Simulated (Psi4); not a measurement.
**[NO2]− (nitrite): SCAN/6-311+G(d,p) (sweep point 6)**

What is the vertical ionisation energy of [NO2]− (nitrite) at SCAN/6-311+G** (sweep point 6)? 

Program for the calculation: Psi4 1.11.

4 further runs of the same task are left out: 4 set aside as unsound or not needed.

### Step 1. The molecule

[NO2]−: 3 atoms, total charge -1, spin state singlet. As SMILES, `O=N[O-]`. The coordinates come from a PBE0-D4/def2-TZVPD relaxation.

Bond lengths: O1–N2 1.245 Å, N2–O3 1.245 Å. Angles: O1–N2–O3 116.8°.

### Step 2. The energy at SCAN/6-311+G(d,p) (sweep point 6)

Contents of job.in:

```
memory 1.6 GB

molecule {
  -1 1
  O      0.322840     0.992650     0.287620
  N      0.325750    -0.245400     0.151990
  O     -0.648590    -0.747260    -0.439610
  units angstrom
  symmetry c1
}

set {
  puream               true
  scf_type             pk
  dft_radial_points    99
  dft_spherical_points 590
}

energy('scan/6-311+G**')
print_variables()
```

Command:

```console
$ psi4 -n 1 job.in job.out
```

job.out:

```text
[...]
  Running in c1 symmetry.
[...]
  Nuclear repulsion =   63.552463700874910
[...]
  Multiplicity = 1
[...]
  Nalpha       = 12
  Nbeta        = 12
[...]
    Number of basis functions: 66
[...]
   @RKS iter   1:  -204.93044089295896   -2.53191e-01   1.13220e-02 ADIIS/DIIS
[...]
   @RKS iter   9:  -205.14938435668151   -2.72873e-07   2.36900e-07 DIIS
[...]
    Orbital Energies [Eh]
    ---------------------
    Doubly Occupied:
       1A    -18.709639     2A    -18.709633     3A    -14.050590
       4A     -0.895237     5A     -0.725729     6A     -0.333081
       7A     -0.208565     8A     -0.199933     9A     -0.186899
      10A     -0.033097    11A      0.001327    12A      0.042666
[...]
  @RKS Final Energy:  -205.14938435668151
   => Energetics <=
    Nuclear Repulsion Energy =             63.5524637008749096
    One-Electron Energy =                -413.7177564624358865
    Two-Electron Energy =                 169.1792552986497924
    DFT Exchange-Correlation Energy =     -24.1633468937703348
    Empirical Dispersion Energy =           0.0000000000000000
    VV10 Nonlocal Energy =                  0.0000000000000000
    Total Energy =                       -205.1493843566815087
[...]
 Multipole Moments:
 ------------------------------------------------------------------------------------
     Multipole            Electronic (a.u.)      Nuclear  (a.u.)        Total (a.u.)
 ------------------------------------------------------------------------------------
 L = 1.  Multiply by 2.5417464519 to convert [e a0] to [Debye]
 Dipole X            :          0.1010145           -0.0026610            0.0983535
 Dipole Y            :         -0.0694097            0.0018292           -0.0675805
 Dipole Z            :          0.0000000           -0.0000000            0.0000000
 Magnitude           :                                                    0.1193337
[...]
```

Wall time 9.9 s (1 thread of Intel Xeon at 2.70GHz, shared host); peak memory 0.97 GiB.

### Step 3. Doublet neutral NO2

Contents of no2.inp:

```
memory 1600 mb

molecule {
  0 2
  O      0.322840     0.992650     0.287620
  N      0.325750    -0.245400     0.151990
  O     -0.648590    -0.747260    -0.439610
  symmetry c1
}

set {
  basis                6-311+G**
  reference            uks
  puream               true
  scf_type             pk
  dft_radial_points    99
  dft_spherical_points 590
  maxiter              100
}

e_tot, wfn = energy("scan", return_wfn=True)
print_variables()
```

Command:

```console
$ psi4 -n 1 no2.inp no2.out
```

no2.out:

```text
[...]
  Running in c1 symmetry.
[...]
  Nuclear repulsion =   63.552463700874910
[...]
  Multiplicity = 2
[...]
  Nalpha       = 12
  Nbeta        = 11
[...]
    Number of basis functions: 66
[...]
   @UKS iter   1:  -204.96628327409354   -2.89033e-01   7.93018e-03 ADIIS/DIIS
[...]
   @UKS iter  10:  -205.05517028292360   -1.06978e-08   5.12130e-07 DIIS
[...]
   @S^2 Observed:                7.557462504E-01
[...]
    Orbital Energies [Eh]
    ---------------------
    Alpha Occupied:
       1A    -19.065772     2A    -19.065767     3A    -14.407944
       4A     -1.235572     5A     -1.069141     6A     -0.667581
       7A     -0.538082     8A     -0.528491     9A     -0.522532
      10A     -0.352101    11A     -0.333335    12A     -0.313335
    Alpha Virtual:
      13A     -0.160543    14A      0.058274    15A      0.095191
      16A      0.110442    17A      0.112051    18A      0.165853
      19A      0.196970    20A      0.212725    21A      0.219482
      22A      0.236379    23A      0.249829    24A      0.253991
      25A      0.300148    26A      0.320603    27A      0.373055
[...]
  @UKS Final Energy:  -205.05517028292360
   => Energetics <=
    Nuclear Repulsion Energy =             63.5524637008749096
    One-Electron Energy =                -406.0907088060029650
    Two-Electron Energy =                 161.3062365472905242
    DFT Exchange-Correlation Energy =     -23.8231617250860701
    Empirical Dispersion Energy =           0.0000000000000000
    VV10 Nonlocal Energy =                  0.0000000000000000
    Total Energy =                       -205.0551702829235978
[...]
 Multipole Moments:
 ------------------------------------------------------------------------------------
     Multipole            Electronic (a.u.)      Nuclear  (a.u.)        Total (a.u.)
 ------------------------------------------------------------------------------------
 L = 1.  Multiply by 2.5417464519 to convert [e a0] to [Debye]
 Dipole X            :          0.1616493           -0.0026610            0.1589882
 Dipole Y            :         -0.1111036            0.0018292           -0.1092744
 Dipole Z            :          0.0000000           -0.0000000            0.0000000
 Magnitude           :                                                    0.1929201
[...]
```

It took 15 s on 1 thread of Intel Xeon at 2.70GHz, shared host; peak memory 0.98 GiB.

### Step 4. What came out

Level: SCAN/6-311+G** (sweep point 6).

| quantity | value |
| --- | --- |
| singlet [NO2]−: total energy | -205.14938 Eh |
| singlet [NO2]−: HOMO energy | 1.16 eV |
| singlet [NO2]−: LUMO energy | 4.47 eV |
| singlet [NO2]−: HOMO–LUMO gap (to an unbound level, set by the basis) | 3.31 eV |
| doublet neutral NO2: total energy | -205.05517 Eh |
| doublet neutral NO2: dipole moment | 0.49 D |
| doublet neutral NO2: HOMO energy (highest over α and β) | -8.12 eV |
| doublet neutral NO2: LUMO energy (lowest over α and β) | -6.42 eV |
| doublet neutral NO2: ⟨S²⟩ | 0.756 |
| vertical detachment energy (to the doublet neutral) | 2.564 eV |

In words: The vertical ionisation energy comes to 2.56 eV (247 kJ/mol). The HOMO (singlet [NO2]−) lies at positive energy, 1.16 eV, as semi-local functionals often give for anions; only total energies tell whether the electron is bound.
